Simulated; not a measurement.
Input file:

```yaml
crystal:
  periodic: [false, false, false]
  atoms:
    - {symbol: Al, position_ang: [0.000000, -0.060060, 0.412491]}
    - {symbol: Li, position_ang: [0.000000, -0.060060, -2.226331]}
    - {symbol: H, position_ang: [0.000000, 3.389265, 2.924353]}
    - {symbol: H, position_ang: [0.000000, -1.367922, 1.364900]}
basis:
  gaussian: {orbitals: 6-31G}
correlation: {active_space: {window: {electrons: 4, orbitals: 8}, states: [{multiplicity: 1, weights: [0.5, 0.5, 1]}], root: 1}}
```

```sh
$ dft run in.yaml --threads 1 --pin off --events-out ev --progress --plain --max-ram 2393MiB
```

Output:

```
527 factors; integrals over basis functions are off by at most 2.1e-7 eV
mean field evaluation 1: about -6808.3405 eV, gradient 1.2e1 eV
mean field evaluation 2: about -6808.3453 eV, gradient 1.2e1 eV
mean field evaluation 4: about -6809.9384 eV, gradient 5.7e0 eV
mean field evaluation 8: about -6810.4601 eV, gradient 2.7e-1 eV
mean field evaluation 16: about -6794.5378 eV, gradient 1.7e1 eV
mean field evaluation 32: about -6804.8033 eV, gradient 2.3e-1 eV
mean field evaluation 64: about -6804.7933 eV, gradient 2.4e-6 eV
mean field evaluation 96: about -6804.2113 eV, gradient 3.1e-1 eV
mean field evaluation 128: about -6808.8891 eV, gradient 3.8e0 eV
mean field -6810.46135772 eV, -250.2798385995 hartree, gradient 2.5e-6 eV, S^2 0.000000; 8 other end points of the search recorded, 0 dependent functions left out
reference -6810.46135772 eV, -250.2798385995 hartree; 9, 9 occupied and 17, 17 virtual orbitals, 527 factors
state -6813.38396591 eV, -250.3872424698 hartree
state -6812.84757672 eV, -250.3675305306 hartree
state -6812.23985642 eV, -250.3451972215 hartree
Total energy: -6812.84757672 eV, -250.3675305306 hartree
```

Natural occupations, averaged over the states: 1.9086 1.0381 0.4738 0.2842 0.2683 0.0103 0.0092 0.0075.

Ran on 1 thread of Arm Neoverse N1, shared host: 4.1 s wall, 0.16 GiB peak host memory.
